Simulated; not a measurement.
**AlHO (singlet): trial inputs and their diagnosis at distance Al1–O2 = 3.097 Å**

3 inputs are run for AlHO (singlet) as typed; the log has to tell whether the result can be used and what must change.

Computed with an electronic-structure code, Gaussian basis. Level: the settings change from run to run.

41 further runs of the same task are left out: 24 for a known fault of the program, 12 that didn't finish, 5 set aside as unsound or not needed.

**1. The geometry**

The geometry derives from a PBE0/def2-TZVP stationary point (not a proven minimum). One bond is set to the value named and the two fragments are kept rigid.

3 atoms, charge 0, spin multiplicity 1.

Atoms are counted from 1 here; the program's logs count them from 0.

Bond lengths: O2–H3 0.950 Å.

**2. Attempt 1**

in.yaml

```yaml
crystal:
  periodic: [false, false, false]
  atoms:
    - {symbol: Al, position_ang: [0.000000, 0.000000, 2.381345]}
    - {symbol: O, position_ang: [0.000000, 0.000000, -0.715655]}
    - {symbol: H, position_ang: [0.000000, 0.000000, -1.665691]}
basis:
  gaussian: {orbitals: STO-3G}
magnetization: {spin_polarized: false}
hamiltonian: {xc: {name: r2SCAN}}
correlation: {method: fic_mrcisd_q, electrons: outside_noble_gas, diis_vectors: 12}
scf: {lower_state_search: off}
output: {forces: true}
```

Launch:

```bash
dft run in.yaml --threads 1 --pin off --events-out ev --progress --plain --max-ram 2393MiB
```

Log:

```text
Error: "diis_vectors" apply only to coupled cluster; leave them out
```

Wall time 0.03 s (1 thread of Arm Neoverse V1, shared host).

**Diagnosis.** The run was refused. It says: «"diis_vectors" apply only to coupled cluster».

**3. Attempt 2**

in.yaml

```yaml
crystal:
  periodic: [false, false, false]
  atoms:
    - {symbol: Al, position_ang: [0.000000, 0.000000, 2.381345]}
    - {symbol: O, position_ang: [0.000000, 0.000000, -0.715655]}
    - {symbol: H, position_ang: [0.000000, 0.000000, -1.665691]}
basis:
  gaussian: {orbitals: 6-31G}
correlation: {method: sc_nevpt2, electrons: outside_noble_gas, active_space: {window: {electrons: 2, orbitals: 2}, places: [1, 2]}}
accuracy: high
```

The command is unchanged.

Log:

```text
Error: invalid value for `correlation.active_space`: name one of window, places and ras
```

Wall time 0.03 s (1 thread of Arm Neoverse V1, shared host).

Diagnosis: The run was refused. The active space is defined twice. Fix: keep one definition.

**4. Attempt 3**

in.yaml

```yaml
crystal:
  periodic: [false, false, false]
  atoms:
    - {symbol: Al, position_ang: [0.000000, 0.000000, 2.381345]}
    - {symbol: O, position_ang: [0.000000, 0.000000, -0.715655]}
    - {symbol: H, position_ang: [0.000000, 0.000000, -1.665691]}
basis:
  gaussian: {orbitals: "6-31++G**"}
hamiltonian: {xc: pbe0}
correlation: {method: sc_nevpt2, electrons: outside_noble_gas, active_space: {window: {electrons: 2, orbitals: 2}}}
scf: {lower_state_search: off}
```

Launched as before.

Log:

```text
Error: invalid value for `correlation.active_space`: it starts from restricted Hartree–Fock orbitals; set hamiltonian.xc: hf without magnetization.spin_polarized
```

It took 0.03 s on 1 thread of Arm Neoverse V1, shared host.

**Diagnosis.** The run was refused. An active space is asked on a functional's orbitals. Cure: start from Hartree-Fock.

**5. How the runs ended**

```csv
attempt,level,ended,cause,time
1,'fic_mrcisd_q'/STO-3G,refused,"diis_vectors" apply only to coupled cluster,0.03 s
2,"NEVPT2(2,2)/6-31G",refused,the active space is defined twice,0.03 s
3,"NEVPT2(2,2)/6-31++G**",refused,an active space is asked on a functional's orbitals,0.03 s
```

3 refused.
